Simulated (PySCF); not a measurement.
# One shape, several levels: doublet [BN2H5]−

We compute a comparison of 5 runs (U-r2SCAN/6-311+G**, UBHLYP/6-311+G**, UPBE/6-311+G**, USVWN5/6-311+G**, UTPSS/6-311+G**) of doublet [BN2H5]−. 

The results are computed with PySCF 2.14.0.

## 1. The system as given

The species is [BN2H5]− (8 atoms), meant as a doublet with charge -1. SMILES of the parent species: `NBN`. Geometry: relaxed at PBE0-D4/def2-TZVP. That shape belongs to the parent species and isn't relaxed for this state.

Bond lengths: N1–B2 1.409 Å, B2–N3 1.409 Å, N1–H4 1.005 Å, N1–H5 1.002 Å, B2–H6 1.200 Å, N3–H7 1.003 Å, N3–H8 1.005 Å. Angles: N1–B2–N3 122.9°, N1–B2–H6 118.5°, N3–B2–H6 118.5°, B2–N1–H4 124.5°, B2–N1–H5 121.9°, B2–N3–H7 121.9°, B2–N3–H8 124.5°, H4–N1–H5 113.6°, H7–N3–H8 113.6°.

## 2. The energy at U-r2SCAN/6-311+G(d,p) (run 1)

run.py

```python
from pyscf import gto, dft

system = gto.M(
    atom='''
N       -0.971000       0.516500      -0.581100
B        0.194200       0.386600       0.200500
N        0.848200      -0.845200       0.401400
H       -1.426800      -0.244500      -1.053400
H       -1.423900       1.400900      -0.713700
H        0.649700       1.368600       0.718000
H        1.676700      -0.919800       0.960900
H        0.545000      -1.720300       0.011600
''',
    max_memory=1860,
    verbose=3,
    basis='6-311+g**',
    charge=-1,
    spin=1,
)

mf = dft.UKS(system, xc='r2scan')
mf.grids.level = 5
mf.conv_tol = 1e-10
mf.kernel()
if not mf.converged:
    mf = mf.newton().run(mf.mo_coeff, mf.mo_occ)

energy = mf.e_tot
print('E(%s) = %.9f' % ('R2SCAN', energy))
```

Run with:

```bash
OMP_NUM_THREADS=1 python run.py
```

Output:

```text
converged SCF energy = -137.369608885123  <S^2> = 0.75021452  2S+1 = 2.0002145
E(R2SCAN) = -137.369608885
```

Run time: 2 min. Hardware: 1 thread of Arm Neoverse N1, shared host; peak memory 0.56 GiB.

## 3. A single-point energy at UBHLYP/6-311+G(d,p) (run 2)

input.py

```python
from pyscf import gto, dft

system = gto.Mole()
system.atom = '''
N   -0.971000   0.516500  -0.581100
B    0.194200   0.386600   0.200500
N    0.848200  -0.845200   0.401400
H   -1.426800  -0.244500  -1.053400
H   -1.423900   1.400900  -0.713700
H    0.649700   1.368600   0.718000
H    1.676700  -0.919800   0.960900
H    0.545000  -1.720300   0.011600
'''
system.spin = 1
system.max_memory = 1860
system.verbose = 3
system.charge = -1
system.basis = '6-311+g**'
system.build()

mf = dft.UKS(system, xc='bhandhlyp')
mf.conv_tol = 1e-10
mf.grids.level = 5
mf.kernel()
if not mf.converged:
    mf = mf.newton().run(mf.mo_coeff, mf.mo_occ)

e_tot = mf.e_tot
print(f'total energy: {e_tot:.8f} hartree')
```

Run with:

```bash
OMP_NUM_THREADS=1 python input.py
```

Output:

```text
WARN: HOMO -0.00239894709306832 >= LUMO -0.00239894709307187

converged SCF energy = -137.370413436458  <S^2> = 0.75012843  2S+1 = 2.0001284
total energy: -137.37041344 hartree
```

Wall time 51 s (1 thread of Arm Neoverse N1, shared host); peak memory 0.5 GiB.

Runs 3 to 4 aren't shown in full; the table further down has their settings and results.

## 4. The energy at UTPSS/6-311+G(d,p) (run 5)

calc.py

```python
from pyscf import gto, dft

mol = gto.Mole()
mol.atom = '''
N     -1.834924     0.976044    -1.098120
B      0.366985     0.730568     0.378890
N      1.602866    -1.597197     0.758536
H     -2.696261    -0.462038    -1.990637
H     -2.690781     2.647317    -1.348698
H      1.227755     2.586279     1.356823
H      3.168504    -1.738170     1.815838
H      1.029901    -3.250896     0.021921
'''
mol.max_memory = 1860
mol.basis = '6-311+g**'
mol.charge = -1
mol.spin = 1
mol.unit = 'bohr'
mol.verbose = 3
mol.build()

mf = dft.UKS(mol, xc='tpss')
mf.grids.level = 5
mf.conv_tol = 1e-10
mf.kernel()
if not mf.converged:
    mf = mf.newton().run(mf.mo_coeff, mf.mo_occ)

e_final = mf.e_tot
print('E(%s) = %.9f' % ('TPSS', e_final))
```

Run with:

```bash
OMP_NUM_THREADS=1 python calc.py
```

Output:

```text
WARN: HOMO -0.0475671613202273 >= LUMO -0.0475671613202255

converged SCF energy = -137.472900632187  <S^2> = 0.75008873  2S+1 = 2.0000887
E(TPSS) = -137.472900632
```

Wall time 2 min (1 thread of Arm Neoverse N1, shared host); peak memory 0.56 GiB.

## 5. The series

| run | level | energy (Eh) | HOMO energy (eV) | LUMO energy (eV) | ⟨S²⟩ | wall time |
| --- | --- | --- | --- | --- | --- | --- |
| 1 | U-r2SCAN/6-311+G** | -137.369609 | 2.35 | 2.91 | 0.750 | 2 min |
| 2 | UBHLYP/6-311+G** | -137.370413 | 1.90 | 3.57 | 0.750 | 51 s |
| 3 | UPBE/6-311+G** | -137.275119 | 2.32 | 2.71 | 0.750 | 49 s |
| 4 | USVWN5/6-311+G** | -136.253368 | 2.28 | 2.63 | 0.750 | 35 s |
| 5 | UTPSS/6-311+G** | -137.472901 | 2.40 | 2.60 | 0.750 | 2 min |

## 6. Outcome

| quantity | value |
| --- | --- |
| run 5: total energy | -137.47290 Eh |
| run 5: HOMO energy (highest over α and β) | 2.40 eV |
| run 5: LUMO energy (lowest over α and β) | 2.60 eV |
| run 5: ⟨S²⟩ | 0.750 |

**Reading.** Totals of different functionals can't be ranked against each other. In runs 1, 2, 3, 4, 5 the HOMO lies above zero, so the outermost electron may be held by the basis alone. All runs together took 6.3 min, the longest 2 min.
